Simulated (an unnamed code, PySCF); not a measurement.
Molecule: C3H13NSi2 (charge 0, singlet). SMILES: C[SiH2]N[SiH](C)C
Structure (B3LYP-D3(BJ)/def2-TZVP (unnamed code) minimum search):
```xyz
19

C      2.3203     1.4413     0.1864
Si     1.7905    -0.1980    -0.5454
N      0.3762    -0.8581     0.2036
Si    -1.2961    -0.4894    -0.0763
C     -2.2584    -0.7216     1.5125
C     -1.4240     1.2670    -0.7102
H      1.5400     2.1945     0.0605
H      2.5262     1.3439     1.2543
H      3.2253     1.8097    -0.3033
H      2.8841    -1.1885    -0.3796
H      1.5408     0.0033    -1.9959
H      0.5507    -1.6439     0.8145
H     -1.8867    -1.3939    -1.1024
H     -3.3228    -0.5334     1.3532
H     -2.1594    -1.7423     1.8900
H     -1.9036    -0.0395     2.2882
H     -1.0845     1.9839     0.0403
H     -2.4613     1.5034    -0.9579
H     -0.8301     1.4134    -1.6148
```
Charge 0, spin multiplicity 1.


Quantity: enthalpy of formation at 298 K (from the atomisation energy, B3LYP-D3(BJ)/def2-TZVP harmonic zero-point and thermal terms from PySCF, and the atoms' enthalpies of formation in the G2/97 table, which holds older values for B and Si; no spin-orbit terms, and no core term in the frozen-core levels), in kJ/mol. Valence correlation only, unless marked. UHF or UKS for open shells. Spin-orbit coupling is left out. No relativistic terms. The coupled-cluster limit lacks core correlation, which all-electron functionals hold. CBS marks a two-point X^-3 extrapolation of the correlation energy; Hartree-Fock from the larger set. The bracket is a focal-point correction in the basis named.

```csv
level,program,enthalpy of formation at 298 K (kJ/mol)
HF/aug-cc-pV(T+d)Z,unnamed code,1428.8
HF/cc-pV(T+d)Z,unnamed code,1431.4
SVWN5/def2-TZVPD,unnamed code,-1066.9
revPBE-D3(BJ)/def2-TZVPD,unnamed code + dftd3,-156.2
```

What does RI-MP2/CBS(aug-cc-pV(T+d)Z,aug-cc-pV(Q+d)Z)+[CCSD(T)-MP2]/aug-cc-pV(T+d)Z (unnamed code) give?

-279.5 kJ/mol
